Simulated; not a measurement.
A made-up structure of C₃Cl, doublet:

Cl1  (1.104, -0.995, 2.500)
C2  (-0.167, 0.049, -0.041)
C3  (1.140, -0.114, -0.404)
C4  (0.737, -0.437, 0.861)
(Å)

It is relaxed with PBE-D4/def2-SVP and then PBE0-D4/def2-TZVP. Atoms count as bonded within 1.22 times the sum of their covalent radii (H–H: 0.88 Å). The end point is not checked to be a true minimum.

Q: Does its bonding change? (Judge from chemistry; the calculation decides.)

A: Computed: No: no bond forms or breaks.

Where it ends: The first stage lowers the energy by 0.12 eV in 5 steps. It ends as C₃Cl ([Cl][C]1[C][C]1):
```tsv
atom	x (Å)	y (Å)	z (Å)
Cl1	1.0881	-0.9717	2.4158
C2	-0.1617	0.0364	-0.0178
C3	1.1467	-0.1291	-0.3748
C4	0.7411	-0.4326	0.8938
```

Labels in which every atom is bracketed show which atoms are joined, not bond orders.

For scale, one of the runs: PBE0-D4/def2-TZVP relaxation, 130 basis functions, launched by `dft run in.yaml --threads 2 --pin off --events-out ev --progress --plain --max-ram 4352MiB`. The run took about 35 s on 2 CPU threads of an Intel Xeon Platinum 8175M (shared host).
